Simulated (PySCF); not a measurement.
Gas-phase reaction: 3 C₃H₄ (cyclic) + C₃H₆ (propylene) → 3 C₄H₆ (cyclic)

Computed with PySCF and rigid-rotor harmonic-oscillator thermochemistry at 1 bar. 'Table' is the NASA 1993 thermochemical table (part measured, part estimated). † marks an energy on the PBE0/def2-TZVP geometry and frequencies; other levels use their own. CCSD(T) freezes the core. 6-31G* has spherical d functions here. All species are closed-shell singlets. CCSD(T) isn't extrapolated to the basis-set limit; its ΔH°(298 K) is -382.6 kJ in def2-SVP and -389.1 kJ in def2-TZVPP. The harmonic model lacks anharmonicity and excited electronic states, which grow with temperature; levels with a mode under 35 cm⁻¹ are left out. Internal rotation in C₃H₆ (propylene) is treated as a harmonic vibration of one conformer, which makes the entropy rough. The table's entry may be an old estimate for C₃H₄ (cyclic), C₄H₆ (cyclic) (not checked at source).

ΔH° and ΔS° at 298 K: table -381 kJ, -211 J/K; BLYP/def2-TZVP† -323 kJ, -207 J/K; CCSD(T)/def2-TZVPP† -389 kJ, -207 J/K; HF/6-31G* -392 kJ, -207 J/K; PBE/def2-TZVP† -374 kJ, -207 J/K.

Q: With the heat capacities included, give log10 K at 600, 1200, 1400, 1600, 1800 K for each.

A: 
```json
[
 {"T (K)": "600", "table": "21.9", "BLYP/def2-TZVP†": "17.1", "CCSD(T)/def2-TZVPP†": "22.9", "HF/6-31G*": "23.1", "PBE/def2-TZVP†": "21.5"},
 {"T (K)": "1200", "table": "5.2", "BLYP/def2-TZVP†": "2.9", "CCSD(T)/def2-TZVPP†": "5.8", "HF/6-31G*": "5.9", "PBE/def2-TZVP†": "5.2"},
 {"T (K)": "1400", "table": "2.8", "BLYP/def2-TZVP†": "0.9", "CCSD(T)/def2-TZVPP†": "3.4", "HF/6-31G*": "3.4", "PBE/def2-TZVP†": "2.8"},
 {"T (K)": "1600", "table": "1.0", "BLYP/def2-TZVP†": "-0.5", "CCSD(T)/def2-TZVPP†": "1.6", "HF/6-31G*": "1.6", "PBE/def2-TZVP†": "1.1"},
 {"T (K)": "1800", "table": "-0.3", "BLYP/def2-TZVP†": "-1.7", "CCSD(T)/def2-TZVPP†": "0.2", "HF/6-31G*": "0.2", "PBE/def2-TZVP†": "-0.2"}
]
```
Ten kJ in ΔG° is worth 0.87 decades in K at 600 K and 0.29 at 1800 K. Holding ΔH° and ΔS° at their 298 K values would give 0.0 (table), -1.4 (BLYP/def2-TZVP†), 0.5 (CCSD(T)/def2-TZVPP†) at 1800 K.
